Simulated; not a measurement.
Input (PBE0/def2-SVP):

Input:
```yaml
crystal:
  periodic: [false, false, false]
  atoms:
    - {symbol: O, position_ang: [0.09449043, 1.42451755, -0.06059503]}
    - {symbol: C, position_ang: [0.00851630, 0.10794514, 0.29999916]}
    - {symbol: H, position_ang: [0.01843893, 0.18276159, 1.41082792]}
    - {symbol: C, position_ang: [-1.32105273, -0.53455223, -0.10920181]}
    - {symbol: C, position_ang: [1.23758972, -0.70475548, -0.12059372]}
    - {symbol: H, position_ang: [-1.37542931, -0.60841548, -1.19698145]}
    - {symbol: H, position_ang: [1.27205819, -0.78452879, -1.20876892]}
    - {symbol: H, position_ang: [-2.15753038, 0.07068713, 0.23842102]}
    - {symbol: H, position_ang: [2.14991182, -0.21584789, 0.21924289]}
    - {symbol: H, position_ang: [-1.41178349, -1.53950514, 0.30620848]}
    - {symbol: H, position_ang: [1.19809106, -1.71311639, 0.29458848]}
basis:
  gaussian:
    orbitals: def2-SVP
hamiltonian:
  xc: {name: PBE0}
magnetization: {spin_polarized: true, initial_magnetization: 1}
```

Output:

```
Functional definition: PBE0
integrals: 0.03 GiB planned
1023 factors; their error is unknown
mean field: 0.37 GiB planned
mean field evaluation 1: about -5254.7599 eV, gradient 3.4e1 eV
mean field evaluation 2: about -5254.7892 eV, gradient 3.4e1 eV
mean field evaluation 4: about -5260.4126 eV, gradient 7.3e-1 eV
mean field evaluation 8: about -5260.4123 eV, gradient 4.8e-2 eV
mean field evaluation 16: about -5260.4022 eV, gradient 2.7e-4 eV
mean field -5260.40215545 eV, -193.3162135841 hartree, gradient 1.3e-5 eV, S^2 0.753488; 1 other end points of the search recorded, 0 dependent functions left out
reference -5260.40217812 eV, -193.3162144174 hartree; 17, 16 occupied and 74, 75 virtual orbitals, 1023 factors
Total energy: -5260.40217812 eV, -193.3162144174 hartree
```
